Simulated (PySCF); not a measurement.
Compound: C4H4O2.
Bonds: C1–C2 (triple), C2–C3, C3–O4 (double), C3–O5, O5–C6. Hydrogens: H7 on C1; H8, H9, H10 on C6.

Computed with PySCF at wB97X-D/pcSseg-2, non-relativistic, on one gas-phase PBE0-D3(BJ)/def2-TZVP geometry that isn't relaxed in the solvent. The solvent is an IEF-PCM continuum (Bondi radii, 1.10 Å for H, scaled by 1.2). The model holds no explicit solvent molecules, cavitation or dispersion.

Gas phase at wB97X-D/pcSseg-2: HOMO -10.25 eV, LUMO 0.45 eV, dipole 1.91 D.

**Question.** What does the continuum do to the energy, the frontier levels and the dipole at wB97X-D/pcSseg-2 in chloroform?

**Answer.** 
```json
{"solvent": "chloroform", "ε": "4.711", "E(solvent) − E(gas) (kJ/mol)": "-18.75", "polarisation term (kJ/mol)": "-20.86", "distortion of the solute (kJ/mol)": "2.11", "HOMO (eV)": "-10.38", "LUMO (eV)": "0.39", "dipole (D)": "2.29"}
```

The first energy column is the sum of the next two and covers electrostatics alone.

**Question.** Which radius a makes the point-dipole formula ΔE = −[(ε − 1)/(2ε + 1)]·μ²/a³ give the value in chloroform, with the gas-phase dipole?

**Answer.** μ = 0.751 au and |ΔE| = 0.00714 Eh give a = 1.61 Å; the farthest nucleus lies 3.96 Å from the centroid of the nuclei, so such a sphere wouldn't even hold the nuclei. The formula assumes a rigid point dipole at the centre of a sphere.

Hardware: an Arm Neoverse N1 with one thread, shared host with 64 logical CPUs at a one-minute load of 56. Cost: 64 s wall, 1.1 GiB resident at most. This is the whole shielding run at wB97X-D/pcSseg-2 in chloroform, SCF included.

The values belong to the conformer `[CH:1]#[C:2][C:3](=[O:4])[O:5][CH3:6]`: C2–C3–O5–C6 180°.

The pairwise dispersion term of wB97X-D wasn't added to the energies; at a given geometry it leaves orbitals and properties as they are.
